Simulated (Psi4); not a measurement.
# CH4FSi (SMILES [CH2][SiH2]F) at UMP2.5/aug-cc-pVDZ-DK (sfX2C, fitted SCF)

What is the vertical ionisation energy of CH4FSi at UMP2.5/aug-cc-pVDZ-DK (sfX2C, fitted SCF)? 

The results are computed with Psi4 1.11.

2 further runs of the same task are left out: 1 that didn't finish, 1 set aside as unsound or not needed.

### 1 The molecule

CH4FSi has 7 atoms, charge 0, and is taken as a doublet. SMILES: `[CH2][SiH2]F`. Geometry: relaxed at PBE0-D4/def2-TZVP. This is one conformer, not always the lowest.

Bond lengths: C1–Si2 1.828 Å, Si2–F3 1.601 Å, C1–H4 1.085 Å, C1–H5 1.086 Å, Si2–H6 1.486 Å, Si2–H7 1.486 Å. Angles: C1–Si2–F3 109.0°, C1–Si2–H6 111.6°, C1–Si2–H7 111.7°, F3–Si2–H6 107.8°, F3–Si2–H7 107.6°, Si2–C1–H4 122.6°, Si2–C1–H5 122.3°, H6–Si2–H7 109.0°, H4–C1–H5 115.1°.

### 2 The energy at UMP2.5/aug-cc-pVDZ-DK (sfX2C, fitted SCF)

File ch4fsi.xyz:

```xyz
7
CH4FSi
C     -0.871900     0.281100    -0.615800
Si     0.588600    -0.157300     0.392500
F      0.652600    -1.749500     0.550500
H     -1.536000    -0.466000    -1.038500
H     -1.136000     1.310700    -0.837900
H      0.509900     0.430600     1.755300
H      1.854000     0.282500    -0.251700
```

File run.py:

```python
import psi4

psi4.set_memory('1600 MB')
psi4.set_num_threads(1)
psi4.core.set_output_file('run.log', False)

with open('ch4fsi.xyz') as f:
    atoms = ''.join(f.readlines()[2:])
geom = psi4.geometry('0 2\n' + atoms + '')

options = {'reference': 'uhf', 'scf_type': 'disk_df', 'freeze_core': True, 'mp_type': 'conv', 'relativistic': 'x2c'}
psi4.set_options(options)

e, wfn = psi4.energy("mp2.5/aug-cc-pVDZ-DK", return_wfn=True)
print(f'mp2.5/aug-cc-pVDZ-DK energy: {e:.10f} Eh')
```

The run is started by

```
$ python run.py
```

run.log:

```text
[...]
  Running in c1 symmetry.
[...]
  Nuclear repulsion =  107.849747886844682
[...]
  Multiplicity = 2
[...]
  Nalpha       = 17
  Nbeta        = 16
[...]
    Number of basis functions: 109
[...]
    WARNING: The X2C and Dirac Hamiltonians have substatially different eigenvalues!
             This is probably caused by the recontraction of the basis set.
[...]
   @DF-UHF iter   1:  -429.17441606166625   -8.24747e-01   3.92416e-03 DIIS/ADIIS
[...]
   @DF-UHF iter  13:  -429.30345682117866   -1.21645e-11   8.55528e-09 DIIS
[...]
   @S^2 Observed:                7.606823783E-01
[...]
    Orbital Energies [Eh]
    ---------------------
    Alpha Occupied:
       1A    -68.996658     2A    -26.317177     3A    -11.255564
       4A     -6.200245     5A     -4.280947     6A     -4.278873
       7A     -4.278621     8A     -1.588928     9A     -0.967065
      10A     -0.760886    11A     -0.663527    12A     -0.662370
      13A     -0.630651    14A     -0.587246    15A     -0.500936
      16A     -0.499548    17A     -0.393408
    Alpha Virtual:
      18A      0.035217    19A      0.048176    20A      0.050800
      21A      0.062951    22A      0.075256    23A      0.077678
      24A      0.094426    25A      0.134393    26A      0.137310
[...]
  @DF-UHF Final Energy:  -429.30345682117866
   => Energetics <=
    Nuclear Repulsion Energy =            107.8497478868446819
    One-Electron Energy =                -809.1443656335966352
    Two-Electron Energy =                 271.9911609255733538
    Total Energy =                       -429.3034568211786564
  UHF NO Occupations:
  HONO-2 :   15  A 1.9992458
  HONO-1 :   16  A 1.9964006
[...]
 Multipole Moments:
 ------------------------------------------------------------------------------------
     Multipole            Electronic (a.u.)      Nuclear  (a.u.)        Total (a.u.)
 ------------------------------------------------------------------------------------
 L = 1.  Multiply by 2.5417464519 to convert [e a0] to [Debye]
 Dipole X            :          1.4277486           -1.7037847           -0.2760361
 Dipole Y            :         -3.9372265            4.5750282            0.6378017
 Dipole Z            :          1.2427262           -1.4740759           -0.2313497
 Magnitude           :                                                    0.7324682
[...]
	SCS-MP2 Total Energy (a.u.)        :  -429.73034290153919
	SOS-MP2 Total Energy (a.u.)        :  -429.72956233546734
	SCSN-MP2 Total Energy (a.u.)       :  -429.48064260353385
[...]
	SOS-PI-MP2 Total Energy (a.u.)     :  -429.76233968272032
[...]
	MP2 Total Energy (a.u.)            :  -429.73190403368295
[...]
```

On the terminal:

```text
mp2.5/aug-cc-pVDZ-DK energy: -429.7461382073 Eh
```

Run time: 26 s. Hardware: 1 thread of Intel Xeon Platinum 8488C (Sapphire Rapids), shared host; peak memory 1.4 GiB.

### 3 The singlet cation, same level

File ch4fsi.py:

```python
import psi4

psi4.set_memory(1600000000)
psi4.set_num_threads(1)
psi4.core.set_output_file('ch4fsi.out', False)

mol = psi4.geometry("""
1 1
C     -0.871900     0.281100    -0.615800
Si     0.588600    -0.157300     0.392500
F      0.652600    -1.749500     0.550500
H     -1.536000    -0.466000    -1.038500
H     -1.136000     1.310700    -0.837900
H      0.509900     0.430600     1.755300
H      1.854000     0.282500    -0.251700
""")

psi4.set_options(dict(reference='uhf', scf_type='disk_df', freeze_core=True, mp_type='conv', relativistic='x2c'))

e_tot = psi4.energy("mp2.5/aug-cc-pVDZ-DK", molecule=mol)
print(f'total energy {e_tot:.8f} hartree = {e_tot * 27.211386:.5f} eV')
for k, v in sorted(psi4.core.scalar_variables().items()):
    print(f'{k:45s} {v:18.10f}')
```

The run is started by

```
$ python ch4fsi.py
```

ch4fsi.out:

```text
[...]
  Running in c1 symmetry.
[...]
  Nuclear repulsion =  107.849747886844682
[...]
  Multiplicity = 1
[...]
  Nalpha       = 16
  Nbeta        = 16
[...]
    Number of basis functions: 109
[...]
    WARNING: The X2C and Dirac Hamiltonians have substatially different eigenvalues!
             This is probably caused by the recontraction of the basis set.
[...]
   @DF-UHF iter   1:  -428.85899437594566   -5.09326e-01   3.34889e-03 ADIIS/DIIS
[...]
   @DF-UHF iter  12:  -428.96747458954286   -5.79803e-12   4.45416e-09 DIIS
[...]
   @S^2 Observed:               -5.684341886E-14
[...]
    Orbital Energies [Eh]
    ---------------------
    Alpha Occupied:
       1A    -69.228949     2A    -26.513311     3A    -11.645157
       4A     -6.434678     5A     -4.514731     6A     -4.513667
       7A     -4.512777     8A     -1.782479     9A     -1.251894
      10A     -0.987126    11A     -0.927886    12A     -0.874238
      13A     -0.855070    14A     -0.843597    15A     -0.755754
      16A     -0.694562
    Alpha Virtual:
      17A     -0.281079    18A     -0.114593    19A     -0.092549
      20A     -0.078182    21A     -0.065626    22A     -0.064783
      23A     -0.055895    24A     -0.026956    25A     -0.021296
[...]
  @DF-UHF Final Energy:  -428.96747458954286
   => Energetics <=
    Nuclear Repulsion Energy =            107.8497478868446819
    One-Electron Energy =                -800.9626916921778275
    Two-Electron Energy =                 264.1454692157902286
    Total Energy =                       -428.9674745895428600
  UHF NO Occupations:
  HONO-2 :   14  A 2.0000000
  HONO-1 :   15  A 2.0000000
[...]
 Multipole Moments:
 ------------------------------------------------------------------------------------
     Multipole            Electronic (a.u.)      Nuclear  (a.u.)        Total (a.u.)
 ------------------------------------------------------------------------------------
 L = 1.  Multiply by 2.5417464519 to convert [e a0] to [Debye]
 Dipole X            :          0.0640246           -1.7037847           -1.6397601
 Dipole Y            :         -2.5664746            4.5750282            2.0085536
 Dipole Z            :          0.2291273           -1.4740759           -1.2449486
 Magnitude           :                                                    2.8762819
[...]
	SCS-MP2 Total Energy (a.u.)        :  -429.37910759232579
	SOS-MP2 Total Energy (a.u.)        :  -429.38062576572838
	SCSN-MP2 Total Energy (a.u.)       :  -429.12726157322828
[...]
	SOS-PI-MP2 Total Energy (a.u.)     :  -429.41240662543498
[...]
	MP2 Total Energy (a.u.)            :  -429.37607124552085
[...]
```

It took 26 s on 1 thread of Intel Xeon Platinum 8488C (Sapphire Rapids), shared host; peak memory 1.4 GiB.

### 4 Summary of results

At UMP2.5/aug-cc-pVDZ-DK (sfX2C, fitted SCF), 7 core orbitals frozen:

| quantity | value |
| --- | --- |
| doublet CH4FSi: total energy | -429.74614 Eh |
| doublet CH4FSi: HOMO energy (Hartree–Fock orbitals) (highest over α and β) | -10.71 eV |
| doublet CH4FSi: LUMO energy (Hartree–Fock orbitals) (lowest over α and β) | 0.96 eV |
| doublet CH4FSi: correlation energy (7 core orbitals frozen) | -442.7 mEh |
| doublet CH4FSi: ⟨S²⟩ of the reference determinant | 0.761 |
| singlet cation: total energy | -429.39042 Eh |
| singlet cation: HOMO energy (Hartree–Fock orbitals) | -18.90 eV |
| singlet cation: LUMO energy (Hartree–Fock orbitals) | -7.65 eV |
| singlet cation: HOMO–LUMO gap (Hartree–Fock orbitals) | 11.25 eV |
| singlet cation: correlation energy (7 core orbitals frozen) | -422.9 mEh |
| vertical ionisation energy (to the singlet cation) | 9.680 eV |

What this shows: Removing an electron at fixed nuclei costs 9.68 eV (934 kJ/mol). Only the singlet of the ionised species was computed; a triplet could lie lower.
